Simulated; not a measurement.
For antifluorite Na2Se, PBE (plane waves, PAW) gives:

- equilibrium lattice constant a: 6.849 Å
- bulk modulus B0: 23.9 GPa
- cohesive energy: 2.67 eV/atom
- band gap at the measured cell: 2.04 eV
- formation enthalpy: -1.073 eV/atom

Problem. What does PBE0 (PAW) give for the same quantities?

Solution. 
- lattice constant a: 6.800 Å (falls by 0.7 %)
- bulk modulus: 25.6 GPa (increases by 7.1 %)
- cohesive energy: 2.68 eV/atom (stays essentially unchanged)
- band gap at the measured cell: 3.59 eV (rises by 1.55 eV)
- formation enthalpy: -1.199 eV/atom (moves by -0.126 eV/atom)

Changes are worked out from the printed values.

Unless a cell is named, each level is at its own relaxed cell (PBE 26.77, PBE0 26.20 Å³/atom).

Spin–orbit coupling is included only where a level's name says +SOC; with heavier elements it mostly lowers gaps and can invert bands. Density-functional gaps are differences of (generalised) Kohn–Sham levels.

Caveats: an element that serves as reference has a cell well above its measured volume (PBE). The program's density-functional and Hartree–Fock values are scalar-relativistic unless marked +SOC, with PAW data made under PBE.
